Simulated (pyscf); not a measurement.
HO–Zn–OH + SiH₄ -> HO–ZnH + HO–SiH₃, a four-centre exchange (singlet surface; O–Zn, H–Si broken, H–Zn, O–Si formed). Single points on ωB97X-D3(BJ)/def2-SVP structures (PySCF, gas phase). Energies in kcal/mol from the separated reactants.

Small-basis levels: PySCF, no dispersion term, spherical d functions. AM1 to PM7: differences of heats of formation from MOPAC. GFN2-xTB: tblite. Cost: rough CPU time at the saddle relative to B3LYP/6-31G*+LANL2DZ, from one job on a shared machine.

```json
[
 {"level": "HF/STO-3G", "barrier": "62.8", "reaction energy": "+45.1", "cost": "0.07"},
 {"level": "MP2/6-31G*+LANL2DZ", "barrier": "4.5", "reaction energy": "-4.6", "cost": "0.1"},
 {"level": "SVWN5/6-31G*+LANL2DZ", "barrier": "-13.6", "reaction energy": "-6.3", "cost": "1"},
 {"level": "BP86/6-31G*+LANL2DZ", "barrier": "-2.2", "reaction energy": "-5.0", "cost": "1"},
 {"level": "PBE/6-31G*+LANL2DZ", "barrier": "___", "reaction energy": "-4.5", "cost": "1"},
 {"level": "B3LYP/LANL2DZ", "barrier": "___", "reaction energy": "+6.6", "cost": "0.7"},
 {"level": "B3LYP/6-311+G**+LANL2DZ", "barrier": "2.1", "reaction energy": "-6.6", "cost": "2"},
 {"level": "PBE/def2-SVP", "barrier": "-2.7", "reaction energy": "-10.4", "cost": "2"},
 {"level": "GFN2-xTB", "barrier": "-13.4", "reaction energy": "-40.8", "cost": "–"},
 {"level": "AM1", "barrier": "-13.8", "reaction energy": "-38.1", "cost": "–"},
 {"level": "PM3", "barrier": "-10.5", "reaction energy": "-33.9", "cost": "–"},
 {"level": "PM7", "barrier": "-45.7", "reaction energy": "-89.3", "cost": "–"},
 {"level": "ωB97M-D3(BJ)/def2-TZVP", "barrier": "___", "reaction energy": "-14.8", "cost": "–"}
]
```

Task: What belongs in the gaps?

Result: 
- PBE/6-31G*+LANL2DZ, barrier: -4.1
- B3LYP/LANL2DZ, barrier: 5.6
- ωB97M-D3(BJ)/def2-TZVP, barrier: 2.5

Against the last row the barrier runs from -48.2 (PM7) to +60.4 kcal/mol (HF/STO-3G). At SVWN5/6-31G*+LANL2DZ, BP86/6-31G*+LANL2DZ, PBE/6-31G*+LANL2DZ, B3LYP/LANL2DZ, PBE/def2-SVP, GFN2-xTB, AM1, PM3, PM7 this geometry lies under one side, so the entry may be no barrier of that level: it is a single point on another level's saddle. ωB97M-D3(BJ)/def2-TZVP has limits of its own. On the reactant side the descent ends in a complex (not fully relaxed), 4.6 kcal/mol under the separated species and 4.9 kcal/mol under the saddle at ωB97X-D3(BJ)/def2-TZVP. On the product side the descent ends in an adduct with a O–Zn contact (not fully relaxed), 13.0 kcal/mol under the separated species and 26.5 kcal/mol under the saddle at ωB97X-D3(BJ)/def2-TZVP. What is counted as broken (O–Zn) persists as a longer contact in the product adduct; parting that adduct is a step of its own. At ωB97X-D3(BJ) the barrier from the zero used here is 0.3 kcal/mol. One saddle was located; it need not be the lowest between these sides. In the def2 sets elements up to Kr have no core potential.
